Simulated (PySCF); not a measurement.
Species: C6H11 (doublet state).
Geometry (GFN2-xTB, Å), atoms numbered from 1 in this order:
```
atom  x, y, z in Å
C1    -1.3235   -1.0239   -1.0775
C2    -1.1369   -0.2081    0.0143
C3    -1.9450    0.8811    0.2542
C4     0.0001   -0.4879    0.9663
C5     1.1896    0.4435    0.7039
C6     1.8309    0.1891   -0.6538
H7    -2.1118   -0.8337   -1.7841
H8    -0.6961   -1.8780   -1.2568
H9    -2.7532    1.1316   -0.4093
H10   -1.7992    1.5096    1.1137
H11   -0.3444   -0.3413    1.9922
H12    0.3257   -1.5242    0.8624
H13    1.9341    0.2977    1.4899
H14    0.8499    1.4802    0.7544
H15    2.6579    0.8762   -0.8189
H16    2.2132   -0.8279   -0.7119
H17    1.1017    0.3281   -1.4489
```

The hyperfine couplings belong to this conformer and change with its torsions.

Identity: `[CH2]C(=C)CCC` [radical].

Method used: PySCF 2.14.0, UKS B3LYP, pcH-1 on C H, non-relativistic, mean-field spin-orbit, GIAO. The structure is a single GFN2-xTB conformer in the gas phase; no vibrational or solvent corrections. The geometry wasn't refined by DFT: couplings that depend on bond lengths, twists or pyramidal angles can differ widely from those at the functional's own minimum. The SCF solution wasn't tested for stability. ⟨S²⟩ is 0.777 where a pure state has 0.75.

**Question.** Break the g tensor into its mass correction, gauge correction and orbital-Zeeman/spin–orbit terms.

**Answer.** 
```tsv
Δg (ppm)	1	2	3
relativistic mass correction	-136	-136	-136
gauge correction	3	33	34
orbital Zeeman/spin–orbit	7	582	615
total	-126	479	513
```

So g = 2.00219, 2.00280, 2.00283 and g_iso = 2.00261; the tensor is close to axial: the two nearest values differ by 5 % of g3 − g1. Axes: g3 points within 12° of the C3–H10 bond.

**Question.** At 9.644 GHz, how far is the centre of the isotropic spectrum from where a free electron (g = 2.002319) resonates?

**Answer.** B = hν/(g μB) with μB/h = 13.99624 MHz/mT gives 344.12 mT for the free electron and 344.07 mT at g_iso, 0.05 mT lower.

**Question.** What effective moment and Curie constant follow for a powder?

**Answer.** With the mean of g² = 4.0104 and S(S+1) = 0.75: μ_eff = √(⟨g²⟩S(S+1)) = 1.734 μB and χT = 0.12505·⟨g²⟩·S(S+1) = 0.376 cm³ K/mol (cgs; spin-Hamiltonian part alone).

**Question.** What are the electron Larmor frequencies g μB B/h along the three axes at 330 mT?

**Answer.** 9.2477, 9.2504, 9.2506 GHz for g1, g2 and g3, a range of 3.0 MHz.

**Question.** In a frozen sample, at which fields do the three g values resonate at 9.5, 34, 94 and 263 GHz (hyperfine left aside), and which band first spreads them over more than twice a line width of 0.3 mT?

**Answer.** 
```json
{"band": "X", "GHz": "9.5", "B(g3) mT": "338.90", "B(g2) mT": "338.90", "B(g1) mT": "339.00", "spread mT": "0.11"}
{"band": "Q", "GHz": "34.0", "B(g3) mT": "1212.89", "B(g2) mT": "1212.91", "B(g1) mT": "1213.28", "spread mT": "0.39"}
{"band": "W", "GHz": "94.0", "B(g3) mT": "3353.29", "B(g2) mT": "3353.35", "B(g1) mT": "3354.37", "spread mT": "1.07"}
{"band": "J", "GHz": "263.0", "B(g3) mT": "9382.09", "B(g2) mT": "9382.25", "B(g1) mT": "9385.09", "spread mT": "2.99"}
```

The spread grows in proportion to the frequency. W band is the first where it exceeds 0.6 mT.

The largest Mulliken spin populations are on C3 (+0.70), C1 (+0.68) and C2 (-0.27). The positive populations add up to 1.40 and the negative ones to -0.40, together 2S = 1. The angles at C3 add up to 360.0°, so it is planar; its axial dipolar tensor and the negative couplings of its protons fit spin in a p orbital normal to that plane.

The HOMO–LUMO gaps are 6.15 eV among the α and 5.32 eV among the β orbitals.

The run took 44 s wall (grids of density and orbitals included) on an Intel Xeon at 2.60 GHz with one thread (shared host), and the process peaked at 0.96 GiB of memory.
